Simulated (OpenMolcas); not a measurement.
# NClO (nitrosyl chloride), step by step

Wanted: a single-point energy (UHF/STO-3G), then the energy (CASSCF(2,2)/STO-3G), then a single-point energy (CASPT2(2,2)/STO-3G), then the energy (SC-NEVPT2(2,2)/STO-3G), then the energy (MRCI(2,2)/STO-3G) of NClO (nitrosyl chloride). 

The calculation is run with OpenMolcas 26.06.

2 further runs of the same task are left out: 1 that didn't finish, 1 set aside as unsound or not needed.

## 1. The system as given

NClO: 3 atoms, total charge 0, spin state singlet. SMILES: `O=NCl`. The N2–Cl3 distance was set to 2.242 Å, away from the relaxed value.

Bond lengths: O1–N2 1.163 Å. A long bond or contact: N2–Cl3 2.242 Å.

## 2. A single-point energy at UHF/STO-3G (run 1)

Contents of geom.xyz:

```xyz
3

O      1.247257    -0.683268     0.612783
N      0.257667    -0.908618     0.044063
Cl    -1.001310     0.877440    -0.456580
```

Contents of step1.inp:

```
* ClNO Hartree-Fock
>>> EXPORT MOLCAS_PRINT=2

&GATEWAY
  BasLib
  $CurrDir
  Coord
  geom.xyz
  Basis
  STO-3G
  Group
  NoSym

&SEWARD

&SCF
  UHF
  Scramble
  0.25
  PrOrbitals
  1 1
```

The basis set STO-3G is read from a file made from the Basis Set Exchange's data (not shown).

Run with:

```
$ export MOLCAS_MEM=1860
$ pymolcas step1.inp > step1.log
```

Standard output:

```text
--- Start Module: gateway ---
[...]
--- Stop Module: gateway /rc=_RC_ALL_IS_WELL_ ---
--- Start Module: seward ---
[...]
      Basis functions           19
--- Stop Module: seward /rc=_RC_ALL_IS_WELL_ ---
--- Start Module: scf ---
[...]
       Convergence after  48 Iterations
[...]
::    Total SCF energy                               -582.0729986770
[...]
      Total spin, S                                     0.4997236009
[...]
      Total electronic charge=   32.000000
      Total            charge=   -0.000000
[...]
      Dipole Moment (debye):
      Origin of the operator (angstrom)=   -0.1763    0.1082   -0.0854
                   X=  1.0818E+00               Y= -9.3167E-01               Z=  4.9504E-01           Total=  1.5111E+00
      Quadrupole Moment (debye*angstrom):
[...]
--- Stop Module: scf /rc=_RC_ALL_IS_WELL_ ---
[...]
```

It took 2.5 s on 1 thread of Arm Neoverse V1, shared host; peak memory 0.37 GiB.

## 3. A single-point energy at CASSCF(2,2)/STO-3G (run 2)

geom.xyz is that of step 2.

Contents of step2.inp:

```
* ClNO CASSCF
&GATEWAY
BasLib=$CurrDir
Coord=geom.xyz
Basis=STO-3G
Group=NoSym
&SEWARD
&RASSCF
FileOrb=$CurrDir/step1.UnaOrb
Spin=1
Nactel=2 0 0
Inactive=15
Ras2=2
OrbListing=Nothing
```

The basis set STO-3G is read from a file made from the Basis Set Exchange's data (not shown).

Run with:

```
$ export MOLCAS_MEM=1860
$ pymolcas step2.inp > step2.log
```

Standard output:

```text
--- Start Module: gateway ---
[...]
--- Stop Module: gateway /rc=_RC_ALL_IS_WELL_ ---
--- Start Module: seward ---
[...]
      Basis functions           19
--- Stop Module: seward /rc=_RC_ALL_IS_WELL_ ---
--- Start Module: rasscf ---
[...]
      Number of active orbitals                  2
[...]
      Spin quantum number                      0.0
[...]
      Active orbitals                            2
[...]
      Number of CSFs                             3
[...]
      Number of root(s) required                 1
[...]
      Convergence after 15 iterations
[...]
      printout of CI-coefficients larger than  0.05 for root  1
      energy=    -582.097387
      conf/sym  11     Coeff  Weight
             1  20  -0.93120 0.86713
             3  02   0.36452 0.13287
      Natural orbitals and occupation numbers for root  1
      sym 1:   1.734255   0.265745
      ************************************************************************************************************************
      *                                                    Final results                                                     *
[...]
::    RASSCF root number  1 Total energy:   -582.09738747
[...]
      Total electronic charge=   32.000000
      Total            charge=   -0.000000
[...]
      Dipole Moment (debye):
      Origin of the operator (angstrom)=   -0.1763    0.1082   -0.0854
                   X=  1.1334E+00               Y= -9.6014E-01               Z=  5.2038E-01           Total=  1.5740E+00
      Quadrupole Moment (debye*angstrom):
[...]
--- Stop Module: rasscf /rc=_RC_ALL_IS_WELL_ ---
[...]
```

Wall time 1.8 s (1 thread of Arm Neoverse V1, shared host); peak memory 0.37 GiB.

## 4. A single-point energy at CASPT2(2,2)/STO-3G (run 3)

geom.xyz is that of step 3.

Contents of step3.input:

```
* ClNO CASPT2

&GATEWAY
  BasLib
  $CurrDir
  Coord
  geom.xyz
  Basis
  STO-3G
  Group
  NoSym

&SEWARD

&RASSCF
  FileOrb
  $CurrDir/step2.RasOrb
  Spin
  1
  Nactel
  2 0 0
  Inactive
  15
  Ras2
  2
  OrbListing
  Nothing

&CASPT2
  Imaginary
  0.1
  Frozen
  7
```

The basis set STO-3G is read from a file made from the Basis Set Exchange's data (not shown).

Run with:

```
$ export MOLCAS_MEM=1860
$ pymolcas step3.input > step3.log
```

Standard output:

```text
--- Start Module: gateway ---
[...]
--- Stop Module: gateway /rc=_RC_ALL_IS_WELL_ ---
[...]
      Basis functions           19
[...]
--- Start Module: rasscf ---
[...]
      Number of active orbitals                  2
[...]
      Spin quantum number                      0.0
[...]
      Active orbitals                            2
[...]
      Number of CSFs                             3
[...]
      Number of root(s) required                 1
[...]
      Convergence after  4 iterations
[...]
      printout of CI-coefficients larger than  0.05 for root  1
      energy=    -582.097387
      conf/sym  11     Coeff  Weight
             1  20  -0.93120 0.86713
             3  02   0.36452 0.13287
      Natural orbitals and occupation numbers for root  1
      sym 1:   1.734254   0.265746
      ************************************************************************************************************************
      *                                                    Final results                                                     *
[...]
::    RASSCF root number  1 Total energy:   -582.09738747
[...]
      Total electronic charge=   32.000000
      Total            charge=   -0.000000
[...]
      Dipole Moment (debye):
      Origin of the operator (angstrom)=   -0.1763    0.1082   -0.0854
                   X=  1.1334E+00               Y= -9.6012E-01               Z=  5.2038E-01           Total=  1.5739E+00
      Quadrupole Moment (debye*angstrom):
[...]
--- Stop Module: rasscf /rc=_RC_ALL_IS_WELL_ ---
--- Start Module: caspt2 ---
[...]
 ###    WARNING: User changed nr of frozen orbitals.                         ###
 ###############################################################################
[...]
      E2 (Variational):          -0.1351083752
      Total energy:            -582.2324958480
[...]
      Reference weight:           0.93404
[...]
::    CASPT2 Root  1     Total energy:   -582.23249585
[...]
--- Stop Module: caspt2 /rc=_RC_ALL_IS_WELL_ ---
[...]
```

Wall time 1.7 s (1 thread of Arm Neoverse V1, shared host); peak memory 0.37 GiB.

## 5. A single-point energy at SC-NEVPT2(2,2)/STO-3G (run 4)

geom.xyz is that of step 4.

Contents of step4.inp:

```
&GATEWAY
  BASLIB = $CurrDir
  COORD = geom.xyz
  BASIS = STO-3G
  GROUP = NoSym

&SEWARD

&RASSCF
  FILEORB = $CurrDir/step2.RasOrb
  SPIN = 1
  NACTEL = 2 0 0
  INACTIVE = 15
  RAS2 = 2
  ORBLISTING = Nothing

&CASPT2
  SC-NEVPT2
  FROZEN = 7
```

The basis set STO-3G is read from a file made from the Basis Set Exchange's data (not shown).

Run with:

```
$ export MOLCAS_MEM=1860
$ pymolcas step4.inp > step4.log
```

Standard output:

```text
--- Start Module: gateway ---
[...]
--- Stop Module: gateway /rc=_RC_ALL_IS_WELL_ ---
[...]
      Basis functions           19
[...]
--- Start Module: rasscf ---
[...]
      Number of active orbitals                  2
[...]
      Spin quantum number                      0.0
[...]
      Active orbitals                            2
[...]
      Number of CSFs                             3
[...]
      Number of root(s) required                 1
[...]
      Convergence after  4 iterations
[...]
      printout of CI-coefficients larger than  0.05 for root  1
      energy=    -582.097387
      conf/sym  11     Coeff  Weight
             1  20  -0.93120 0.86713
             3  02   0.36452 0.13287
      Natural orbitals and occupation numbers for root  1
      sym 1:   1.734254   0.265746
      ************************************************************************************************************************
      *                                                    Final results                                                     *
[...]
::    RASSCF root number  1 Total energy:   -582.09738747
[...]
      Total electronic charge=   32.000000
      Total            charge=   -0.000000
[...]
      Dipole Moment (debye):
      Origin of the operator (angstrom)=   -0.1763    0.1082   -0.0854
                   X=  1.1334E+00               Y= -9.6012E-01               Z=  5.2038E-01           Total=  1.5739E+00
      Quadrupole Moment (debye*angstrom):
[...]
--- Stop Module: rasscf /rc=_RC_ALL_IS_WELL_ ---
--- Start Module: caspt2 ---
[...]
 ###    WARNING: User changed nr of frozen orbitals.                         ###
 ###############################################################################
[...]
      E2 (Variational):          -0.1302471571
[...]
      E2 (Variational):          -0.1300297811
      Total energy:            -582.2274172538
[...]
      Reference weight:           0.93906
[...]
::    SC-NEVPT2 Root  1     Total energy:   -582.22741725
[...]
--- Stop Module: caspt2 /rc=_RC_ALL_IS_WELL_ ---
[...]
```

Run time: 1.7 s. Hardware: 1 thread of Arm Neoverse V1, shared host; peak memory 0.37 GiB.

## 6. The energy at MRCI(2,2)/STO-3G (run 5)

geom.xyz is that of step 5.

Contents of step5.input:

```
* ClNO MRCI
&GATEWAY
BasLib = $CurrDir
Coord = geom.xyz
Basis = STO-3G
Group = NoSym
&SEWARD
&RASSCF
FileOrb = $CurrDir/step2.RasOrb
Spin = 1
Nactel = 2 0 0
Inactive = 15
Ras2 = 2
OrbListing = Nothing
&MOTRA
LumOrb
Frozen = 7
&GUGA
Electrons = 18
Spin = 1
Inactive = 8
Active = 2
CIAll = 1
&MRCI
SDCI
```

The basis set STO-3G is read from a file made from the Basis Set Exchange's data (not shown).

Run with:

```
$ export MOLCAS_MEM=1860
$ pymolcas step5.input > step5.log
```

Standard output:

```text
--- Start Module: gateway ---
[...]
--- Stop Module: gateway /rc=_RC_ALL_IS_WELL_ ---
[...]
      Basis functions           19
[...]
      Number of active orbitals                  2
[...]
      Spin quantum number                      0.0
[...]
      Active orbitals                            2
[...]
      Number of CSFs                             3
[...]
      Number of root(s) required                 1
[...]
      Convergence after  4 iterations
[...]
      printout of CI-coefficients larger than  0.05 for root  1
      energy=    -582.097387
      conf/sym  11     Coeff  Weight
             1  20  -0.93120 0.86713
             3  02   0.36452 0.13287
      Natural orbitals and occupation numbers for root  1
      sym 1:   1.734254   0.265746
      ************************************************************************************************************************
      *                                                    Final results                                                     *
[...]
::    RASSCF root number  1 Total energy:   -582.09738747
[...]
      Dipole Moment (debye):
      Origin of the operator (angstrom)=   -0.1763    0.1082   -0.0854
                   X=  1.1334E+00               Y= -9.6012E-01               Z=  5.2038E-01           Total=  1.5739E+00
      Quadrupole Moment (debye*angstrom):
[...]
      *** WARNING: Default frozen orbitals is overwritten by user input.
      *** Default values:   7
[...]
--- Start Module: guga ---
[...]
--- Stop Module: guga /rc=_RC_ALL_IS_WELL_ ---
--- Start Module: mrci ---
[...]
       (But an ACPF correction will be computed)
       USE THE DEFAULT ACPF G-VALUE GFAC=  0.11111111111111110
[...]
                      CI ENERGY:  -582.23201477
[...]
                ACPF CORRECTION:    -0.01026694
[...]
      Total electronic charge=   32.000000
      Total            charge=   -0.000000
[...]
     ACPF CORRECTION:     -0.01026694
[...]
  CI State   1     Total energy:   -582.23201477     QDav:     -0.01166148     QACPF:     -0.01026694
[...]
--- Stop Module: mrci /rc=_RC_ALL_IS_WELL_ ---
[...]
```

Run time: 1.9 s. Hardware: 1 thread of Arm Neoverse V1, shared host; peak memory 0.37 GiB.

## 7. Outcome

| quantity | value |
| --- | --- |
| run 1, UHF/STO-3G: total energy | -582.07300 Eh |
| run 1, UHF/STO-3G: dipole moment | 1.51 D |
| run 1, UHF/STO-3G: HOMO energy | -9.75 eV |
| run 1, UHF/STO-3G: LUMO energy | 3.23 eV |
| run 1, UHF/STO-3G: HOMO–LUMO gap | 12.98 eV |
| run 1, UHF/STO-3G: ⟨S²⟩ | 0.749 |
| run 2, CASSCF(2,2)/STO-3G: total energy | -582.09739 Eh |
| run 2, CASSCF(2,2)/STO-3G: dipole moment (CASSCF density) | 1.57 D |
| run 3, CASPT2(2,2)/STO-3G: total energy | -582.23250 Eh |
| run 3, CASPT2(2,2)/STO-3G: dipole moment (CASSCF density) | 1.57 D |
| run 4, SC-NEVPT2(2,2)/STO-3G: total energy | -582.22742 Eh |
| run 4, SC-NEVPT2(2,2)/STO-3G: dipole moment (CASSCF density) | 1.57 D |
| run 5, MRCI(2,2)/STO-3G: total energy | -582.23201 Eh |
| run 5, MRCI(2,2)/STO-3G: dipole moment (CASSCF density) | 1.57 D |

What this shows: ⟨S²⟩ (run 1, UHF/STO-3G) is 0.75 where a pure singlet has 0.00: the reference is spin-contaminated. Mulliken charges (run 1, UHF/STO-3G) run from -0.11 on Cl3 to +0.14 on N2. Mulliken charges (run 3, CASPT2(2,2)/STO-3G) of the CASSCF density run from -0.12 on Cl3 to +0.15 on N2. Mulliken charges (run 4, SC-NEVPT2(2,2)/STO-3G) of the CASSCF density run from -0.12 on Cl3 to +0.15 on N2.
